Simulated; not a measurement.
## Relaxing Na₃In

These are results of an electronic-structure code, DFT PBE, scalar-relativistic, plane waves, PAW, not measurements. Cutoff 420 eV, Γ-centred k mesh, Gaussian smearing, no spin polarisation in the final step.

The start puts Na₃In on the A15 structure type (Pm-3n, No. 223), with In in place of Si, Na in place of Cr, at a guessed volume.

```xyz
8
Lattice="6.1862 0.0000 0.0000 0.0000 6.1862 0.0000 0.0000 0.0000 6.1862" Properties=species:S:1:pos:R:3 pbc="T T T"
Na    0.0000    3.0931    1.5466
Na    0.0000    3.0931    4.6397
Na    1.5466    0.0000    3.0931
Na    4.6397    0.0000    3.0931
Na    3.0931    4.6397    0.0000
Na    3.0931    1.5466    0.0000
In    0.0000    0.0000    0.0000
In    3.0931    3.0931    3.0931
```

Cell and atoms relax at zero pressure; the relaxation can't lower the symmetry of the start.

Energies over the elements count from the elements' standard structures at the same level, with no empirical corrections.

(1) What does it relax into?

(2) What are its volume, energy, density and gap?

## Answers

(1) It keeps Pm-3n (No. 223). The result has the A15 structure. Conventional cell: a = 6.243 Å. Na has 2 Na at 3.12 Å, 4 In at 3.49 Å and 8 Na at 3.82 Å; In has 12 Na at 3.49 Å.

```xyz
8
Lattice="6.2430 0.0000 0.0000 0.0000 6.2430 0.0000 0.0000 0.0000 6.2430" Properties=species:S:1:pos:R:3 pbc="T T T"
Na    0.0000    3.1215    1.5607
Na    0.0000    3.1215    4.6822
Na    1.5607    0.0000    3.1215
Na    4.6822    0.0000    3.1215
Na    3.1215    4.6822    0.0000
Na    3.1215    1.5607    0.0000
In    0.0000    0.0000    0.0000
In    3.1215    3.1215    3.1215
```

(2) The volume per atom is 30.41 Å³. The density is 2.51 g/cm³ and the energy over the elements is -0.05 eV/atom. The gap on the 6×6×6 mesh is 0 eV (a metal).

The final run used a 6×6×6 mesh on its 8-atom cell and 0.10 eV smearing. The k mesh leaves about 4 meV/atom of noise in metals. The steps took roughly 50 core-seconds in all.

Cost: 4 runs of about 3 core-minutes in all, on Intel Xeon 6975P-C (Granite Rapids) (shared hosts).